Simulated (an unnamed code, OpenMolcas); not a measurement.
# The same job for the unnamed code

This OpenMolcas 26.06 job computes C2HF3 (trifluoroethylene):

run.inp:
```
* C2HF3 Kohn-Sham DFT

&GATEWAY
 BasLib
 $CurrDir
 Coord
 6
 angstrom
 F       -0.886000      -0.775600       1.311900
 C       -0.353300       0.181600       0.553600
 C        0.342700      -0.121300      -0.526600
 F        0.577800      -1.334100      -0.955300
 F        0.885500       0.787000      -1.303100
 H       -0.524600       1.198400       0.873400
 Basis
 def2-SVPD
 Group
 NoSym

&SEWARD
 GridInput
 Grid=UltraFine
 End of Grid

&SCF
 KSDFT
 revPBE
 Thresholds
 1e-10 1e-07 1e-07 1e-05
 PrOrbitals
 0

&ALASKA
```

```bash
$ export MOLCAS_MEM=1860
$ pymolcas run.inp > run.log
```

(Basis files named in the input come from the Basis Set Exchange and aren't shown.)

Geometry: relaxed at PBE0-D4/def2-TZVP.

It gives a total energy of -375.912958 Eh.

Translate the job to the unnamed code as an input file of the program's own, asking for the energy.

One way, which was run:

molecule.yaml:
```yaml
crystal:
  periodic: [false, false, false]
  atoms:
    - {symbol: F, position_ang: [-0.886000, -0.775600, 1.311900]}
    - {symbol: C, position_ang: [-0.353300, 0.181600, 0.553600]}
    - {symbol: C, position_ang: [0.342700, -0.121300, -0.526600]}
    - {symbol: F, position_ang: [0.577800, -1.334100, -0.955300]}
    - {symbol: F, position_ang: [0.885500, 0.787000, -1.303100]}
    - {symbol: H, position_ang: [-0.524600, 1.198400, 0.873400]}
basis:
  gaussian: {orbitals: def2-SVPD}
output: {orbitals: {seedname: orbitals}}
hamiltonian: {xc: {name: revPBE}}
accuracy: high
```

```bash
$ dft run molecule.yaml --threads 1 --pin off --max-ram 3480MiB --events-out events.jsonl --progress --plain --runs-dir runs
```

Its energy is -375.912959 Eh, the same as the first but for the last digit, at most.

Wall times with 6 atoms in the input: unnamed code, 7.8 s on one thread of Arm Neoverse V1. The hosts were shared, and the unnamed code was a development build.
